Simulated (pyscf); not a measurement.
H₃C–CH₂–N(CH₂–CH₃)–Ti(NH₂)(NH₂)–NH₂ + H₃C–CH₂–NH–CH₂–CH₃ → H₃C–CH₂–N(CH₂–CH₃)–Ti(NH₂)(NH₂)–N(CH₂–CH₃)–CH₂–CH₃ + ammonia (NH₃), a four-centre exchange (singlet surface; N–Ti, H–N broken, N–Ti, H–N formed). Optimised with ωB97X-D3(BJ)/def2-SVP in PySCF. Energies in eV from the separated reactants.

Small-basis levels: PySCF, no dispersion term, spherical d functions. AM1 to PM7: differences of heats of formation from MOPAC, which are fitted to 298 K values and so differ in kind from electronic energies by zero-point and thermal terms. GFN2-xTB: tblite. Cost: rough CPU time at the saddle relative to B3LYP/6-31G*+LANL2DZ, from one job on a shared machine.

```tsv
level	barrier	reaction energy	cost
HF/STO-3G	0.07	+0.12	0.04
HF/3-21G	0.48	+0.22	0.1
MP2/6-31G*+LANL2DZ	0.18	-0.29	0.2
BP86/6-31G*+LANL2DZ	___	+0.17	2
PBE/6-31G*+LANL2DZ	0.51	+0.12	2
B3LYP/STO-3G	-0.77	+0.08	0.4
B3LYP/6-31G*+LANL2DZ	0.83	+0.20	1
M06-2X/6-31G*+LANL2DZ	0.18	-0.05	3
PBE/def2-SVP	0.36	+0.07	3
GFN2-xTB	-0.14	-0.62	–
PM6	1.80	+0.35	–
PM7	1.90	+0.04	–
ωB97M-D3(BJ)/def2-TZVP	___	-0.01	–
```

### Question
What belongs in the gaps?

### Answer

- BP86/6-31G*+LANL2DZ, barrier: 0.66
- ωB97M-D3(BJ)/def2-TZVP, barrier: 0.40

Against the last row the barrier runs from -1.17 (B3LYP/STO-3G) to +1.51 eV (PM7). At HF/STO-3G, B3LYP/STO-3G, GFN2-xTB this geometry lies under one side, so the entry may be no barrier of that level: it is a single point on another level's saddle. ωB97M-D3(BJ)/def2-TZVP has limits of its own. On the reactant side the descent ends in an adduct with a N–Ti contact (not fully relaxed), 0.39 eV under the separated species and 0.69 eV under the saddle at ωB97X-D3(BJ)/def2-TZVP. On the product side the descent ends in an adduct with a N–Ti contact, 0.51 eV under the separated species and 0.91 eV under the saddle at ωB97X-D3(BJ)/def2-TZVP. What is counted as formed (N–Ti) is already present as a longer contact in the reactant adduct; forming that adduct is a step of its own. What is counted as broken (N–Ti) persists as a longer contact in the product adduct; parting that adduct is a step of its own. At ωB97X-D3(BJ)/def2-TZVP the barrier from the zero used here is 0.30 eV. H₃C–CH₂–NH–CH₂–CH₃ lies 0.29 eV over its isomer H₃C–CH(CH₃)–CH₂–NH₂ (electronic energy, ωB97M-D3(BJ)/def2-TZVP). This is the saddle that the search found; another between the same sides may lie lower.
